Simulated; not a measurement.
`OC#CCO` + `CNC` → `CN(C)C#CO` + CH₃OH  (substitution at a C–C bond)

Calculated with an electronic-structure code (gas phase, PBE0-D4/def2-TZVP geometries, no zero-point term in ΔE). CBS: MP2 limit from def2 TZ/QZ plus the TZ coupled-cluster correction, frozen cores. This one scheme is used for every species. DFT in def2-TZVPP. B3LYP here is the variant with VWN-RPA as its local correlation; programs differ in this. One conformer a species, not always the lowest.

```tsv
species	B3LYP energy (Eh)
`OC#CCO`	-267.19303
`CNC`	-135.22475
`CN(C)C#CO`	-286.62801
CH₃OH	-115.77851
```

(1) Work out ΔE.

Largest T1 diagnostic among the species: 0.012.

## Answers

(1) ΔE = (-286.62801) + (-115.77851) − (-267.19303) − (-135.22475) = 0.01126 Eh = +7.1 kcal/mol. CCSD(T)/CBS gives +8.0 kcal/mol.

The D4 term adds −0.9 kcal/mol with B3LYP and −0.5 kcal/mol with PBE0; it sums over pairs of atoms, weighted by their polarisabilities, and B3LYP, whose exchange is more repulsive, gets the larger term.

Wall times of runs on species here: CCSD(T)/def2-TZVPP single point (4 runs), 6.5 s to 3.1 min each. They ran on 2 to 4 threads of Arm Neoverse V1 or Intel Xeon Platinum 8488C (where recorded). Some shared hosts; development build.
